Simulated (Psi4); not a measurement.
**BH2F (SMILES BF) at M06-2X/6-311+G(d,p) (sweep point 8)**

Aim: the vertical ionisation energy of BH2F at M06-2X/6-311+G** (sweep point 8), from 2 runs. 

The calculation is run with Psi4 1.11.

4 further runs of the same task are left out: 4 set aside as unsound or not needed.

## (1) The system as given

The species is BH2F (4 atoms), meant as a singlet with charge 0. As SMILES, `BF`. The shape is that of a PBE0-D4/def2-TZVP optimisation.

Bond lengths: B1–F2 1.317 Å, B1–H3 1.197 Å, B1–H4 1.198 Å. Angles: F2–B1–H3 117.8°, F2–B1–H4 117.8°, H3–B1–H4 124.4°.

## (2) The energy at M06-2X/6-311+G(d,p) (sweep point 8)

bfh2.inp

```
memory 1600 MB

molecule {
  B     -0.027300    -0.004000    -0.030800
  F      1.061200    -0.296700     0.649900
  H     -1.012500    -0.649100     0.186200
  H      0.034200     0.889600    -0.825600
  symmetry c1
}

set {
  reference rks
  puream true
  scf_type pk
  dft_radial_points 250
  dft_spherical_points 1202
}

E = energy('m06-2x/6-311+G**')
print_variables()
```

Run with:

```console
psi4 -n 1 bfh2.inp bfh2.out
```

bfh2.out:

```text
[...]
  Running in c1 symmetry.
[...]
  Nuclear repulsion =   27.175758468175218
[...]
  Multiplicity = 1
[...]
  Nalpha       = 8
  Nbeta        = 8
[...]
    Number of basis functions: 56
[...]
   @RKS iter   1:  -125.88438800978560   -6.13823e-01   5.30457e-03 DIIS/ADIIS
[...]
   @RKS iter   7:  -125.91478174032522   -4.10564e-09   1.85541e-07 DIIS
[...]
    Orbital Energies [Eh]
    ---------------------
    Doubly Occupied:
       1A    -25.258330     2A     -7.110668     3A     -1.370099
       4A     -0.666229     5A     -0.581464     6A     -0.559427
       7A     -0.525292     8A     -0.398163
[...]
  @RKS Final Energy:  -125.91478174032522
   => Energetics <=
    Nuclear Repulsion Energy =             27.1757584681752178
    One-Electron Energy =                -227.2140751575848299
    Two-Electron Energy =                  81.4371800919347493
    DFT Exchange-Correlation Energy =      -7.3136451428503690
    Empirical Dispersion Energy =           0.0000000000000000
    VV10 Nonlocal Energy =                  0.0000000000000000
    Total Energy =                       -125.9147817403252247
[...]
 Multipole Moments:
 ------------------------------------------------------------------------------------
     Multipole            Electronic (a.u.)      Nuclear  (a.u.)        Total (a.u.)
 ------------------------------------------------------------------------------------
 L = 1.  Multiply by 2.5417464519 to convert [e a0] to [Debye]
 Dipole X            :          1.5784057           -1.8791707           -0.3007650
 Dipole Y            :         -0.4246101            0.5054210            0.0808109
 Dipole Z            :          0.9872895           -1.1752995           -0.1880100
 Magnitude           :                                                    0.3637826
[...]
```

Run time: 53 s. Hardware: 1 thread of Intel Xeon Platinum 8375C at 2.90GHz (Ice Lake), shared host; peak memory 1.4 GiB.

## (3) The doublet cation

bfh2.inp

```
memory 1600 mb

molecule {
  1 2
  B     -0.027300    -0.004000    -0.030800
  F      1.061200    -0.296700     0.649900
  H     -1.012500    -0.649100     0.186200
  H      0.034200     0.889600    -0.825600
  units angstrom
  symmetry c1
}

set {
  basis                6-311+G**
  reference            uks
  puream               true
  scf_type             pk
  dft_radial_points    250
  dft_spherical_points 1202
  maxiter              100
}

e = energy("m06-2x")
```

Run with:

```console
psi4 bfh2.inp bfh2.out -n 1
```

bfh2.out:

```text
[...]
  Running in c1 symmetry.
[...]
  Nuclear repulsion =   27.175758468175218
[...]
  Multiplicity = 2
[...]
  Nalpha       = 8
  Nbeta        = 7
[...]
    Number of basis functions: 56
[...]
   @UKS iter   1:  -125.43152320656617   -1.60958e-01   3.35300e-03 DIIS/ADIIS
[...]
   @UKS iter   9:  -125.44843665827199   -8.63858e-09   3.02686e-07 DIIS
[...]
   @S^2 Observed:                7.586678916E-01
[...]
    Orbital Energies [Eh]
    ---------------------
    Alpha Occupied:
       1A    -25.631107     2A     -7.487877     3A     -1.723036
       4A     -1.014104     5A     -0.947308     6A     -0.898757
       7A     -0.897573     8A     -0.785946
    Alpha Virtual:
       9A     -0.313791    10A     -0.170694    11A     -0.152486
      12A     -0.127967    13A     -0.108265    14A     -0.106654
      15A     -0.040691    16A     -0.039633    17A      0.056819
      18A      0.074167    19A      0.081211    20A      0.122151
      21A      0.153179    22A      0.169504    23A      0.206629
      24A      0.242925    25A      0.272505    26A      0.282275
[...]
  @UKS Final Energy:  -125.44843665827199
   => Energetics <=
    Nuclear Repulsion Energy =             27.1757584681752178
    One-Electron Energy =                -221.6069014646167830
    Two-Electron Energy =                  76.1062078864381135
    DFT Exchange-Correlation Energy =      -7.1235015482685347
    Empirical Dispersion Energy =           0.0000000000000000
    VV10 Nonlocal Energy =                  0.0000000000000000
    Total Energy =                       -125.4484366582719872
[...]
 Multipole Moments:
 ------------------------------------------------------------------------------------
     Multipole            Electronic (a.u.)      Nuclear  (a.u.)        Total (a.u.)
 ------------------------------------------------------------------------------------
 L = 1.  Multiply by 2.5417464519 to convert [e a0] to [Debye]
 Dipole X            :          0.4144259           -1.8791707           -1.4647448
 Dipole Y            :         -0.1114142            0.5054210            0.3940068
 Dipole Z            :          0.2591857           -1.1752995           -0.9161138
 Magnitude           :                                                    1.7719997
[...]
```

Run time: 97 s. Hardware: 1 thread of Intel Xeon Platinum 8375C at 2.90GHz (Ice Lake), shared host; peak memory 1.4 GiB.

## (4) Outcome

Level: M06-2X/6-311+G** (sweep point 8).

| quantity | value |
| --- | --- |
| singlet BH2F: total energy | -125.91478 Eh |
| singlet BH2F: dipole moment | 0.92 D |
| singlet BH2F: HOMO energy | -10.83 eV |
| singlet BH2F: LUMO energy | -0.42 eV |
| singlet BH2F: HOMO–LUMO gap | 10.41 eV |
| doublet cation: total energy | -125.44844 Eh |
| doublet cation: HOMO energy (highest over α and β) | -21.39 eV |
| doublet cation: LUMO energy (lowest over α and β) | -14.60 eV |
| doublet cation: ⟨S²⟩ | 0.759 |
| vertical ionisation energy (to the doublet cation) | 12.690 eV |

What this shows: The vertical ionisation energy comes to 12.69 eV (1224 kJ/mol). The negative HOMO energy of the first species, 10.83 eV, lies 1.86 eV below that difference.
